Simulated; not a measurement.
Job for the program: R-CCSD(T)/cc-pVDZ on CH4 (SMILES C).

Input:
```yaml
crystal:
  periodic: [false, false, false]
  atoms:
    - {symbol: C, position_ang: [0.00000000, 0.00000000, 0.00000000]}
    - {symbol: H, position_ang: [-0.71002263, -0.27341369, -0.77939259]}
    - {symbol: H, position_ang: [0.12630460, 1.08176828, 0.01282702]}
    - {symbol: H, position_ang: [-0.37572555, -0.33314761, 0.96653142]}
    - {symbol: H, position_ang: [0.95944358, -0.47520698, -0.19996584]}
basis:
  gaussian:
    orbitals: cc-pVDZ
magnetization: {spin_polarized: false}
correlation: {method: ccsd_t, electrons: outside_noble_gas}
accuracy: high
relax: {f_tol: 0.0005, max_steps: 60}
scf: {lower_state_search: off}
output: {forces: true}
```

The log:

```
WARN dft: RAYON_NUM_THREADS=1 ignored (pool sized by the plan → 1); use --threads N
Functional definition: HF
these checks for a lower state are left out or cut short: starts, cluster_reference, orbital_swaps, neighbouring_geometries, increment
integrals: 0.01 GiB planned
790 factors; integrals over basis functions are off by at most 1.5e-9 eV
mean field: 0.05 GiB planned
mean field evaluation 1: about -1092.9420 eV, gradient 1.9e1 eV
mean field evaluation 2: about -1092.9411 eV, gradient 1.9e1 eV
mean field evaluation 4: about -1093.8543 eV, gradient 1.4e0 eV
mean field evaluation 8: about -1093.8625 eV, gradient 1.2e-8 eV
mean field -1093.86248929 eV, -40.1987050346 hartree, gradient 9.3e-9 eV, S^2 0.000000; 0 other end points of the search recorded, 0 dependent functions left out
1 core orbitals not correlated
reference -1093.86248929 eV, -40.1987050346 hartree; 4, 4 occupied and 29, 29 virtual orbitals, 790 factors
densities: 0.09 GiB planned
second order -4.38618373 eV of doubles, -0.00000000 eV of singles
coupled cluster: 0.08 GiB planned
cycle   1  -4.86620039 eV  change   -4.8e-1 eV  update   4.1e-2
cycle   2  -5.01428390 eV  change   -1.5e-1 eV  update   1.2e-2
cycle   3  -5.02465862 eV  change   -1.0e-2 eV  update   2.8e-3
cycle   4  -5.02514929 eV  change   -4.9e-4 eV  update   7.1e-4
cycle   5  -5.02521520 eV  change   -6.6e-5 eV  update   1.5e-4
cycle   6  -5.02524309 eV  change   -2.8e-5 eV  update   2.6e-5
cycle   7  -5.02524630 eV  change   -3.2e-6 eV  update   3.9e-6
cycle   8  -5.02524500 eV  change    1.3e-6 eV  update   6.8e-7
cycle   9  -5.02524507 eV  change   -7.0e-8 eV  update   1.7e-7
cycle  10  -5.02524515 eV  change   -8.1e-8 eV  update   4.0e-8
cycle  11  -5.02524509 eV  change    5.9e-8 eV  update   1.6e-8
cycle  12  -5.02524509 eV  change    4.2e-9 eV  update   1.1e-8
cycle  13  -5.02524494 eV  change    1.5e-7 eV  update   6.8e-8
cycle  14  -5.02524492 eV  change    1.7e-8 eV  update   1.9e-8
cycle  15  -5.02524492 eV  change    2.1e-9 eV  update   3.6e-9
cycle  16  -5.02524492 eV  change   -1.3e-9 eV  update  7.6e-10
cycle  17  -5.02524492 eV  change  -1.7e-10 eV  update  1.6e-10
perturbative correction -0.10075774 eV, -0.0037027788 hartree
the calculation of the forces begins
relax step   1: F+E_penalty+E_count = -1098.98849195 eV  Δ(F+E_penalty+E_count) = +0.000e0 eV  max|allowed force component| = 5.143e-1 eV/Å  Δτ_max = 0.0000 Å  (35 SCF iters, accepted)
these checks for a lower state are left out or cut short: starts, cluster_reference, orbital_swaps, neighbouring_geometries, increment
integrals: 0.01 GiB planned
790 factors; integrals over basis functions are off by at most 1.5e-9 eV
mean field: 0.05 GiB planned
mean field evaluation 16: about -1093.8573 eV, gradient 9.3e-4 eV
mean field -1093.85616940 eV, -40.1984727831 hartree, gradient 2.5e-8 eV, S^2 0.000000; 0 other end points of the search recorded, 0 dependent functions left out
1 core orbitals not correlated
reference -1093.85616940 eV, -40.1984727831 hartree; 4, 4 occupied and 29, 29 virtual orbitals, 790 factors
densities: 0.09 GiB planned
second order -4.40010899 eV of doubles, -0.00000000 eV of singles
coupled cluster: 0.08 GiB planned
cycle   1  -4.88144121 eV  change   -4.8e-1 eV  update   4.1e-2
cycle   2  -5.03212622 eV  change   -1.5e-1 eV  update   1.3e-2
cycle   3  -5.04332241 eV  change   -1.1e-2 eV  update   2.9e-3
cycle   4  -5.04384428 eV  change   -5.2e-4 eV  update   7.4e-4
cycle   5  -5.04391809 eV  change   -7.4e-5 eV  update   1.6e-4
cycle   6  -5.04394791 eV  change   -3.0e-5 eV  update   2.7e-5
cycle   7  -5.04395149 eV  change   -3.6e-6 eV  update   4.2e-6
cycle   8  -5.04394987 eV  change    1.6e-6 eV  update   7.4e-7
cycle   9  -5.04394984 eV  change    3.2e-8 eV  update   1.8e-7
cycle  10  -5.04394988 eV  change   -3.9e-8 eV  update   4.4e-8
cycle  11  -5.04394992 eV  change   -3.9e-8 eV  update   1.8e-8
cycle  12  -5.04394992 eV  change   -4.2e-9 eV  update   1.2e-8
cycle  13  -5.04394974 eV  change    1.8e-7 eV  update   8.1e-8
cycle  14  -5.04394970 eV  change    3.2e-8 eV  update   2.3e-8
cycle  15  -5.04394971 eV  change  -8.1e-10 eV  update   5.8e-9
cycle  16  -5.04394971 eV  change   -2.6e-9 eV  update   1.6e-9
cycle  17  -5.04394971 eV  change  -2.1e-10 eV  update  3.9e-10
perturbative correction -0.10236538 eV, -0.0037618584 hartree
the calculation of the forces begins
relax step   2: F+E_penalty+E_count = -1099.00248449 eV  Δ(F+E_penalty+E_count) = -1.399e-2 eV  max|allowed force component| = 1.194e-1 eV/Å  Δτ_max = 0.0110 Å  (32 SCF iters, accepted)
these checks for a lower state are left out or cut short: starts, cluster_reference, orbital_swaps, neighbouring_geometries, increment
integrals: 0.01 GiB planned
790 factors; integrals over basis functions are off by at most 1.4e-9 eV
mean field: 0.05 GiB planned
mean field evaluation 32: about -1093.8507 eV, gradient 2.3e-8 eV
mean field -1093.85072287 eV, -40.1982726269 hartree, gradient 2.3e-8 eV, S^2 0.000000; 0 other end points of the search recorded, 0 dependent functions left out
1 core orbitals not correlated
reference -1093.85072287 eV, -40.1982726269 hartree; 4, 4 occupied and 29, 29 virtual orbitals, 790 factors
densities: 0.09 GiB planned
second order -4.40440950 eV of doubles, -0.00000000 eV of singles
coupled cluster: 0.08 GiB planned
cycle   1  -4.88612684 eV  change   -4.8e-1 eV  update   4.2e-2
cycle   2  -5.03762454 eV  change   -1.5e-1 eV  update   1.3e-2
cycle   3  -5.04908383 eV  change   -1.1e-2 eV  update   3.0e-3
cycle   4  -5.04961560 eV  change   -5.3e-4 eV  update   7.5e-4
cycle   5  -5.04969202 eV  change   -7.6e-5 eV  update   1.6e-4
cycle   6  -5.04972233 eV  change   -3.0e-5 eV  update   2.8e-5
cycle   7  -5.04972580 eV  change   -3.5e-6 eV  update   4.2e-6
cycle   8  -5.04972444 eV  change    1.4e-6 eV  update   7.6e-7
cycle   9  -5.04972435 eV  change    8.4e-8 eV  update   1.9e-7
cycle  10  -5.04972449 eV  change   -1.3e-7 eV  update   4.3e-8
cycle  11  -5.04972445 eV  change    3.9e-8 eV  update   1.7e-8
cycle  12  -5.04972444 eV  change    1.3e-8 eV  update   1.0e-8
cycle  13  -5.04972412 eV  change    3.1e-7 eV  update   5.7e-8
cycle  14  -5.04972407 eV  change    5.1e-8 eV  update   1.5e-8
cycle  15  -5.04972406 eV  change    8.9e-9 eV  update   2.9e-9
cycle  16  -5.04972406 eV  change  -2.3e-10 eV  update  6.0e-10
perturbative correction -0.10286947 eV, -0.0037803834 hartree
the calculation of the forces begins
relax step   3: F+E_penalty+E_count = -1099.00331641 eV  Δ(F+E_penalty+E_count) = -8.319e-4 eV  max|allowed force component| = 2.721e-3 eV/Å  Δτ_max = 0.0034 Å  (33 SCF iters, accepted)
these checks for a lower state are left out or cut short: starts, cluster_reference, orbital_swaps, neighbouring_geometries, increment
integrals: 0.01 GiB planned
790 factors; integrals over basis functions are off by at most 1.4e-9 eV
mean field: 0.05 GiB planned
mean field -1093.85057585 eV, -40.1982672241 hartree, gradient 5.8e-9 eV, S^2 0.000000; 0 other end points of the search recorded, 0 dependent functions left out
1 core orbitals not correlated
reference -1093.85057585 eV, -40.1982672241 hartree; 4, 4 occupied and 29, 29 virtual orbitals, 790 factors
densities: 0.09 GiB planned
second order -4.40451048 eV of doubles, -0.00000000 eV of singles
coupled cluster: 0.08 GiB planned
cycle   1  -4.88623691 eV  change   -4.8e-1 eV  update   4.2e-2
cycle   2  -5.03775330 eV  change   -1.5e-1 eV  update   1.3e-2
cycle   3  -5.04921894 eV  change   -1.1e-2 eV  update   3.0e-3
cycle   4  -5.04975115 eV  change   -5.3e-4 eV  update   7.5e-4
cycle   5  -5.04982755 eV  change   -7.6e-5 eV  update   1.6e-4
cycle   6  -5.04985782 eV  change   -3.0e-5 eV  update   2.8e-5
cycle   7  -5.04986144 eV  change   -3.6e-6 eV  update   4.2e-6
cycle   8  -5.04985994 eV  change    1.5e-6 eV  update   7.6e-7
cycle   9  -5.04985999 eV  change   -4.2e-8 eV  update   1.9e-7
cycle  10  -5.04985993 eV  change    5.5e-8 eV  update   3.9e-8
cycle  11  -5.04985994 eV  change   -9.1e-9 eV  update   1.5e-8
cycle  12  -5.04985992 eV  change    2.1e-8 eV  update   1.3e-8
cycle  13  -5.04985970 eV  change    2.2e-7 eV  update   6.9e-8
cycle  14  -5.04985965 eV  change    4.9e-8 eV  update   2.0e-8
cycle  15  -5.04985964 eV  change    1.3e-8 eV  update   4.0e-9
cycle  16  -5.04985964 eV  change   1.7e-10 eV  update   1.2e-9
cycle  17  -5.04985964 eV  change  -7.7e-10 eV  update  5.4e-10
cycle  18  -5.04985964 eV  change  -3.9e-10 eV  update  1.8e-10
perturbative correction -0.10288135 eV, -0.0037808200 hartree
the calculation of the forces begins
relax step   4: F+E_penalty+E_count = -1099.00331685 eV  Δ(F+E_penalty+E_count) = -4.384e-7 eV  max|allowed force component| = 1.192e-5 eV/Å  Δτ_max = 0.0001 Å  (27 SCF iters, accepted)
Total energy: -1099.00331685 eV, -40.3876269629 hartree
Atom 0 at     0.000000    -0.000000     0.000000 Å, force     0.000000    -0.000000     0.000000 eV/Å
Atom 1 at    -0.719481    -0.277056    -0.789775 Å, force    -0.000008    -0.000003    -0.000009 eV/Å
Atom 2 at     0.127987     1.096179     0.012998 Å, force     0.000001     0.000012     0.000000 eV/Å
Atom 3 at    -0.380731    -0.337586     0.979407 Å, force    -0.000004    -0.000004     0.000011 eV/Å
Atom 4 at     0.972225    -0.481538    -0.202630 Å, force     0.000011    -0.000005    -0.000002 eV/Å
Dipole moment:     0.000000    -0.000000     0.000000 e Å
Checks for a lower state left out: starts, cluster_reference, orbital_swaps, neighbouring_geometries, increment
```

The calculation finished and met its thresholds.

Cost: about 4 core-seconds (a rough figure).
